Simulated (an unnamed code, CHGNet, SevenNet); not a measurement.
## Lattice parameter a of chalcopyrite AgInSe2 at several levels of theory

No measured value is used here.

| level (code) | value (Å) |
|---|---|
| CHGNet 0.3.0 | 6.218 |
| SevenNet-l3i5 | 6.212 |
| PBE (unnamed code) | 6.194 |
| PBEsol (unnamed code) | 6.062 |
| r²SCAN (unnamed code) | … |

Fill in the missing entries.


- r²SCAN (unnamed code), value (Å): 6.148

CHGNet 0.3.0, SevenNet-l3i5, PBE: the relaxation could not lower the start's symmetry, so the cell can be a saddle point above a distorted one. PBEsol: the gap of the solid is closed in this run. Cutoffs differ between the levels. The unnamed code's density-functional and Hartree–Fock values are scalar-relativistic unless marked +SOC, with PAW data made under PBE.

Machine-learned potentials (CHGNet 0.3.0, SevenNet-l3i5) are trained on DFT data: a solid inside that data is no test of them.
